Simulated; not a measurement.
1T (CdI2-type) VSe₂ was calculated with PBE (PAW).

Settings: plane-wave cutoff 520 eV, spin-polarised with parallel moments, scalar-relativistic PAW data made under PBE.

Cell (measured lattice):

```
CELL_PARAMETERS angstrom
      3.35800     0.00000     0.00000
     -1.67900     2.90811     0.00000
      0.00000     0.00000     6.10700
ATOMIC_POSITIONS crystal
  V  0.00000 0.00000 0.00000
  Se 0.33333 0.66667 0.25241
  Se 0.66667 0.33333 0.74759
```
Starting moments (μB, in the order of the record's atoms V Se Se): 2.0 0.0 0.0.

Task: Estimate the magnetic moment (largest site, within a sphere) that the calculation returns.

Result: 
* **magnetic moment (largest site, within a sphere)**: 0.60 μB

Note: the magnetic order was assumed, not searched for or taken from measurement; the moments ended far under their starting size, a low-moment state that need not be the lowest; cell and atoms aren't relaxed at this level (largest force 0.22 eV/Å).

Moments are spin moments.

The computed numbers hold no vibrational or temperature effects.

The program is a quantum-chemistry and plane-wave code.
